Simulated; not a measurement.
in.yaml

```yaml
crystal:
  periodic: [false, false, false]
  atoms:
    - {symbol: Ta, position_ang: [0.000000, 0.000000, 0.336500]}
    - {symbol: Cl, position_ang: [0.000000, 0.000000, -2.535500]}
    - {symbol: H, position_ang: [0.000000, 0.000000, 2.199000]}
basis:
  gaussian: {orbitals: def2-SVP}
magnetization: {spin_polarized: false, initial_magnetization: 3}
correlation: {active_space: {ras: {orbitals: [5, 3, 38], electrons: 14, max_holes: 2, max_particles: 2}, fixed_orbitals: true}}
scf: {lower_state_search: light}
```

```sh
$ dft run in.yaml --threads 1 --pin off --events-out ev --progress --plain --max-ram 2393MiB
```

Problem. One thing in this input was set wrong on purpose, beside settings that are merely unusual. What is the gravest fault, and what does the program do?

Solution. Electron count of the space is wrong. How the run ends: stopped by an error.
```
528 factors; integrals over basis functions are off by at most 1.3e-3 eV
mean field evaluation 1: about -14043.9332 eV, gradient 2.2e1 eV
mean field evaluation 2: about -14044.0439 eV, gradient 2.2e1 eV
mean field evaluation 4: about -14046.9750 eV, gradient 2.8e0 eV
mean field evaluation 8: about -14047.0736 eV, gradient 3.8e-1 eV
mean field evaluation 16: about -14047.0745 eV, gradient 7.0e-4 eV
mean field evaluation 32: about -14048.6932 eV, gradient 2.6e0 eV
mean field evaluation 64: about -14048.7241 eV, gradient 2.2e-1 eV
mean field evaluation 96: about -14048.3285 eV, gradient 6.9e-3 eV
mean field evaluation 128: about -14047.0745 eV, gradient 1.1e-6 eV
mean field evaluation 160: about -14048.3794 eV, gradient 5.7e-1 eV
mean field evaluation 192: about -14047.4956 eV, gradient 7.2e-1 eV
mean field evaluation 224: about -14040.9573 eV, gradient 1.8e1 eV
mean field evaluation 256: about -14048.6732 eV, gradient 1.8e0 eV
mean field evaluation 288: about -14044.9349 eV, gradient 1.9e1 eV
mean field evaluation 320: about -14048.7072 eV, gradient 1.8e-1 eV
mean field evaluation 352: about -14043.9332 eV, gradient 2.2e1 eV
mean field -14048.74294939 eV, -516.2817808100 hartree, gradient 2.4e-6 eV, S^2 3.750000; 22 other end points of the search recorded, 0 dependent functions left out
reference -14048.74294939 eV, -516.2817808100 hartree; 17, 14 occupied and 38, 41 virtual orbitals, 528 factors
Error: 14 electrons in 46 orbitals form no window around the highest filled level of the reference
```

Timing: the run behind this (3 atoms in its input) lasted 3.9 s of wall time on one thread of Arm Neoverse V2. The host was shared, so the time is rough. The program was a development build.
